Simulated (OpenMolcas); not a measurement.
**One shape, several levels: triplet AlH3O**

Aim: a comparison of 3 runs (UM06-2X/STO-3G, USVWN5/STO-3G, ROMP2/STO-3G) of triplet AlH3O. 

Program for the calculation: OpenMolcas 26.06.

## 1. The molecule

The species is AlH3O (5 atoms), meant as a triplet with charge 0. SMILES of the parent species: `[H][Al]([H])[OH]`. The shape comes from GFN2-xTB, which is rough for such elements, and wasn't checked as a minimum. That shape belongs to the parent species and isn't relaxed for this state.

Bond lengths: Al1–O4 1.636 Å, Al1–H2 1.532 Å, Al1–H3 1.531 Å, O4–H5 0.949 Å. Angles: Al1–O4–H5 179.6°, H2–Al1–O4 120.0°, H3–Al1–O4 120.0°, H2–Al1–H3 120.0°.

## 2. A single-point energy at UM06-2X/STO-3G (run 1)

The input, run.input:

```
>>> EXPORT MOLCAS_PRINT=2
&GATEWAY
BASLIB = $CurrDir
COORD
5
angstrom
Al       0.271770       0.451120      -0.109270
H        1.798980       0.417230      -0.221380
H       -0.481020       1.769010      -0.311810
O       -0.555450      -0.920030       0.226660
H       -1.034280      -1.717330       0.415800
BASIS = STO-3G
GROUP = NoSym
&SEWARD
GRIDINPUT
Grid=UltraFine
End of Grid
&SCF
UHF
SPIN = 3
KSDFT = M062X
THRESHOLDS = 1e-10 1e-07 1e-07 1e-05
PRORBITALS = 1 1
```

The basis set STO-3G is read from a file made from the Basis Set Exchange's data (not shown).

Run with:

```console
$ export MOLCAS_MEM=1860
$ pymolcas run.input > run.log
```

Standard output:

```text
--- Start Module: gateway ---
[...]
--- Stop Module: gateway /rc=_RC_ALL_IS_WELL_ ---
--- Start Module: seward ---
[...]
      Basis functions           17
--- Stop Module: seward /rc=_RC_ALL_IS_WELL_ ---
--- Start Module: scf ---
[...]
       Convergence after  21 Iterations
[...]
::    Total KS-DFT energy                            -315.1816904001
[...]
      Total spin, S                                     1.0006984862
[...]
      Total electronic charge=   24.000000
      Total            charge=   -0.000000
[...]
      Dipole Moment (debye):
      Origin of the operator (angstrom)=   -0.0275   -0.0450    0.0121
                   X= -1.7308E+00               Y= -2.8796E+00               Z=  6.8208E-01           Total=  3.4282E+00
      Quadrupole Moment (debye*angstrom):
[...]
--- Stop Module: scf /rc=_RC_ALL_IS_WELL_ ---
[...]
```

Wall time 9.6 s (1 thread of Arm Neoverse V2, shared host); peak memory 0.37 GiB.

## 3. A single-point energy at USVWN5/STO-3G (run 2)

The input, run.inp:

```
* AlH3O Kohn-Sham DFT
>>> EXPORT MOLCAS_PRINT=2

&GATEWAY
 BasLib=$CurrDir
 Coord
 5
 angstrom
 Al       0.271770       0.451120      -0.109270
 H        1.798980       0.417230      -0.221380
 H       -0.481020       1.769010      -0.311810
 O       -0.555450      -0.920030       0.226660
 H       -1.034280      -1.717330       0.415800
 Basis=STO-3G
 Group=NoSym

&SEWARD
 GridInput
 Grid=UltraFine
 End of Grid

&SCF
 UHF
 Spin=3
 KSDFT=SVWN5
 Thresholds=1e-10 1e-07 1e-07 1e-05
 PrOrbitals=1 1
```

The basis set STO-3G is read from a file made from the Basis Set Exchange's data (not shown).

Run with:

```console
$ export MOLCAS_MEM=1860
$ pymolcas run.inp > run.log
```

Standard output:

```text
--- Start Module: gateway ---
[...]
--- Stop Module: gateway /rc=_RC_ALL_IS_WELL_ ---
--- Start Module: seward ---
[...]
      Basis functions           17
--- Stop Module: seward /rc=_RC_ALL_IS_WELL_ ---
--- Start Module: scf ---
[...]
       Convergence after  19 Iterations
[...]
::    Total KS-DFT energy                            -313.5345645734
[...]
      Total spin, S                                     1.0001815071
[...]
      Total electronic charge=   24.000000
      Total            charge=   -0.000000
[...]
      Dipole Moment (debye):
      Origin of the operator (angstrom)=   -0.0275   -0.0450    0.0121
                   X= -1.3149E+00               Y= -2.1892E+00               Z=  5.1297E-01           Total=  2.6048E+00
      Quadrupole Moment (debye*angstrom):
[...]
--- Stop Module: scf /rc=_RC_ALL_IS_WELL_ ---
[...]
```

Run time: 5.1 s. Hardware: 1 thread of Arm Neoverse V2, shared host; peak memory 0.37 GiB.

## 4. The energy at ROMP2/STO-3G (run 3)

The input, run.inp:

```
* AlH3O ROMP2

&GATEWAY
  BasLib
  $CurrDir
  Coord
  5
  angstrom
  Al       0.271770       0.451120      -0.109270
  H        1.798980       0.417230      -0.221380
  H       -0.481020       1.769010      -0.311810
  O       -0.555450      -0.920030       0.226660
  H       -1.034280      -1.717330       0.415800
  Basis
  STO-3G
  Group
  NoSym

&SEWARD

&SCF
  UHF
  Spin
  3
  Thresholds
  1e-10 1e-07 1e-07 1e-05
  PrOrbitals
  1 1

&RASSCF
  FileOrb
  $Project.UnaOrb
  Spin
  3
  Nactel
  2 0 0
  Inactive
  11
  Ras2
  2
  OutOrbitals
  Canonical
  OrbListing
  Nothing

&CASPT2
  IPEA
  0.0
  Frozen
  6
```

The basis set STO-3G is read from a file made from the Basis Set Exchange's data (not shown).

Run with:

```console
$ export MOLCAS_MEM=1860
$ pymolcas run.inp > run.log
```

Standard output:

```text
--- Start Module: gateway ---
[...]
--- Stop Module: gateway /rc=_RC_ALL_IS_WELL_ ---
[...]
      Basis functions           17
[...]
       Convergence after  44 Iterations
[...]
::    Total SCF energy                               -314.3191492553
[...]
      Total spin, S                                     1.0065810503
[...]
--- Start Module: rasscf ---
[...]
      Number of active orbitals                  2
[...]
      Spin quantum number                      1.0
[...]
      Active orbitals                            2
[...]
      Number of CSFs                             1
[...]
      Number of root(s) required                 1
[...]
      Convergence after 14 iterations
[...]
      printout of CI-coefficients larger than  0.05 for root  1
      energy=    -314.314842
      conf/sym  11     Coeff  Weight
             1  uu   1.00000 1.00000
      Natural orbitals and occupation numbers for root  1
      sym 1:   1.000000   1.000000
      ************************************************************************************************************************
      *                                                    Final results                                                     *
[...]
::    RASSCF root number  1 Total energy:   -314.31484207
[...]
      Total electronic charge=   24.000000
      Total            charge=   -0.000000
[...]
      Dipole Moment (debye):
      Origin of the operator (angstrom)=   -0.0275   -0.0450    0.0121
                   X= -3.2118E+00               Y= -5.3345E+00               Z=  1.2608E+00           Total=  6.3532E+00
      Quadrupole Moment (debye*angstrom):
[...]
--- Stop Module: rasscf /rc=_RC_ALL_IS_WELL_ ---
--- Start Module: caspt2 ---
[...]
 ###    WARNING: User changed nr of frozen orbitals.                         ###
 ###############################################################################
[...]
      E2 (Variational):          -0.0511831045
      Total energy:            -314.3660251749
[...]
      Reference weight:           0.97197
[...]
::    CASPT2 Root  1     Total energy:   -314.36602517
[...]
--- Stop Module: caspt2 /rc=_RC_ALL_IS_WELL_ ---
[...]
```

Wall time 2.8 s (1 thread of Arm Neoverse V2, shared host); peak memory 0.37 GiB.

## 5. All runs side by side

| run | level | integration grid | frozen core orbitals | energy (Eh) | dipole moment (D) | ⟨S²⟩ | wall time |
| --- | --- | --- | --- | --- | --- | --- | --- |
| 1 | UM06-2X/STO-3G | UltraFine | – | -315.181690 | 3.43 | 2.002 | 9.6 s |
| 2 | USVWN5/STO-3G | UltraFine | – | -313.534565 | 2.60 | 2.001 | 5.1 s |
| 3 | ROMP2/STO-3G | – | 6 | -314.366025 | – | – | 2.8 s |

## 6. What came out

| quantity | value |
| --- | --- |
| run 3: total energy | -314.36603 Eh |

**Reading.** Totals of different functionals can't be ranked against each other. In runs 1, 2, 3 the basis is minimal, so the values are rough. All runs together took 17 s, the longest 9.6 s.
